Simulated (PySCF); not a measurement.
Isomers of C7H7F, one GFN2-xTB conformer each. Single-point energies are computed at PBE0/pcSseg-1 (PySCF, gas phase, no added dispersion term), electronic only.

Problem. Rank them by PBE0/pcSseg-1 energy, lowest first (kJ/mol).
A. `CC1=CC=CC=C1F`
B. `[F:1][CH2:2][c:3]1[cH:4][cH:5][cH:6][cH:7][cH:8]1` with F1–C2–C3–C4 180° (benzyl fluoride)
C. `[CH:1]#[C:2][C@H:3]1[CH2:4][CH:5]=[C:6]1[CH2:7][F:8]` with C5–C6–C7–F8 -119°
D. `C#C[C@@H]1C[C@]12C[C@@H]2F`
E. `F[C@H]1[C@H]2C=C[C@@H]1C=C2`
F. `CC1=CC=C(F)C=C1`
G. `CC#C[C@@]1(F)C=CC1`
H. `[CH2:1]=[CH:2][C:3]1=[CH:4][CH:5]=[CH:6][C@@H:7]1[F:8]` with C1–C2–C3–C4 -178°
I. `Cc1cccc(F)c1`

Solution. A (0.0), I (2.3), F (4.6), B (23.5), H (190.9), E (202.7), G (347.2), C (367.2), D (400.8).

As drawn, the lowest has an aromatic ring, which the highest lacks; the highest has a three-membered ring, a C≡C bond and a quaternary carbon, which the lowest lacks. Neighbours about 10 kJ/mol apart or less (Cc1ccccc1F and Cc1cccc(F)c1; Cc1cccc(F)c1 and Cc1ccc(F)cc1) can change places with a better method, another conformer or zero-point energy. GFN2-xTB itself gives, in the same order: 2.3, 0.0, 0.9, 26.4, 175.0, 140.5, 295.3, 308.1, 315.8. GFN2-xTB puts Cc1cccc(F)c1 lowest instead; measured from each level's own lowest isomer, the values differ by up to 85.0 kJ/mol (C#C[C@@H]1C[C@]12C[C@@H]2F: 315.8 against 400.8).

Problem. Which frontier levels, dipoles and rotational constants go with these structures?

Solution. 
```json
{"SMILES": "Cc1ccccc1F", "HOMO (eV, PBE0/pcSseg-1)": "-7.07", "LUMO (eV)": "-0.31", "dipole (D)": "1.27", "A, B, C (MHz)": "3266, 2203, 1327"}
{"SMILES": "Cc1cccc(F)c1", "HOMO (eV, PBE0/pcSseg-1)": "-7.11", "LUMO (eV)": "-0.38", "dipole (D)": "1.86", "A, B, C (MHz)": "3695, 1777, 1209"}
{"SMILES": "Cc1ccc(F)cc1", "HOMO (eV, PBE0/pcSseg-1)": "-6.95", "LUMO (eV)": "-0.45", "dipole (D)": "2.00", "A, B, C (MHz)": "5566, 1445, 1156"}
{"SMILES": "FCc1ccccc1", "HOMO (eV, PBE0/pcSseg-1)": "-7.25", "LUMO (eV)": "-0.36", "dipole (D)": "1.61", "A, B, C (MHz)": "5018, 1467, 1143"}
{"SMILES": "C=CC1=CC=C[C@@H]1F", "HOMO (eV, PBE0/pcSseg-1)": "-6.23", "LUMO (eV)": "-1.79", "dipole (D)": "1.76", "A, B, C (MHz)": "3564, 1925, 1304"}
{"SMILES": "F[C@H]1[C@H]2C=C[C@@H]1C=C2", "HOMO (eV, PBE0/pcSseg-1)": "-6.78", "LUMO (eV)": "-0.51", "dipole (D)": "1.68", "A, B, C (MHz)": "3493, 2339, 2242"}
{"SMILES": "CC#C[C@@]1(F)C=CC1", "HOMO (eV, PBE0/pcSseg-1)": "-7.37", "LUMO (eV)": "-0.26", "dipole (D)": "2.32", "A, B, C (MHz)": "4135, 1221, 1100"}
{"SMILES": "C#C[C@H]1CC=C1CF", "HOMO (eV, PBE0/pcSseg-1)": "-7.55", "LUMO (eV)": "-0.22", "dipole (D)": "1.94", "A, B, C (MHz)": "2791, 1652, 1177"}
{"SMILES": "C#C[C@@H]1C[C@]12C[C@@H]2F", "HOMO (eV, PBE0/pcSseg-1)": "-7.38", "LUMO (eV)": "0.76", "dipole (D)": "1.91", "A, B, C (MHz)": "3803, 1352, 1243"}
```

Problem. As an exercise, what shares would exp(−E/RT) give at 2000 K from these electronic energies alone (no entropy, no degeneracies)?

Solution. RT = 16.629 kJ/mol: Cc1ccccc1F 34.8 %, Cc1cccc(F)c1 30.2 %, Cc1ccc(F)cc1 26.5 %, FCc1ccccc1 8.5 %, C=CC1=CC=C[C@@H]1F under 0.1 %, F[C@H]1[C@H]2C=C[C@@H]1C=C2 under 0.1 %, CC#C[C@@]1(F)C=CC1 under 0.1 %, C#C[C@H]1CC=C1CF under 0.1 %, C#C[C@@H]1C[C@]12C[C@@H]2F under 0.1 %.

Cost: 8 timed runs behind this (PBE0/pcSseg-1 NMR shielding; inputs of 15 atoms) needed 19 to 43 s of wall time each (median 24 s), on one thread of Arm Neoverse N1 or Arm Neoverse V2 (where recorded). Some hosts were shared with other jobs.
